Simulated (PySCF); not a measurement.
**[C5H4F]-: core ionisation energies**

Compound: C5H4F (charge -1).
Geometry (PBE0-D3(BJ)/def2-SVP, Å), atoms numbered from 1 in this order:
```xyz
10
C5H4F angstrom
F      2.251   -0.754    0.483
C      0.945   -0.361    0.385
C     -0.139   -1.235    0.234
C     -1.300   -0.420    0.172
C     -0.904    0.926    0.287
C      0.509    0.970    0.421
H     -0.082   -2.325    0.176
H     -2.326   -0.781    0.055
H     -1.570    1.795    0.274
H      1.143    1.853    0.532
```

Method used: delta-SCF UKS SCAN, pcX-2 on the ionised atom, pcseg-1 elsewhere, spin-free X2C in PySCF 2.14.0. These are vertical core ionisation energies against the vacuum level, from separate self-consistent calculations with and without the core hole.

Task: What binding energy does each computed site have?

Result: 
```tsv
atom(s)	environment	level	binding energy (eV)	above the level's lowest (eV)	count
F1	aryl fluorine	F 1s	687.29	0.00	1
C2	aromatic C–F carbon	C 1s	285.86	+1.97	1
C3/C6	aromatic CH carbon	C 1s	283.92	+0.03	2
C4/C5	aromatic CH carbon	C 1s	283.89	0.00	2
```

The listed C 1s values span 1.97 eV, from C4/C5 (bonded to 2 C (aromatic in the SMILES) and H) to C2 (bonded to F and 2 C (aromatic in the SMILES)). The values 283.89 and 283.92 eV lie too close for their order to be trusted.

Task: Express the binding energy of C 1s of C4/C5 in atomic units and per mole.

Result: 283.89 eV = 10.4328 Eh = 27391 kJ/mol.

Atoms equivalent by their bonding share one computed value, that of the first of them. The species carries charge -1, so core ionisation leaves a neutral species. The basis sets have no added diffuse functions. Geometry: PBE0-D3(BJ)/def2-SVP; no solvent, vibrations or thermal averaging. The geometry's basis has no diffuse functions, a weakness for an anion.

The run took 25 s wall on one thread of an Arm Neoverse V1, shared host.
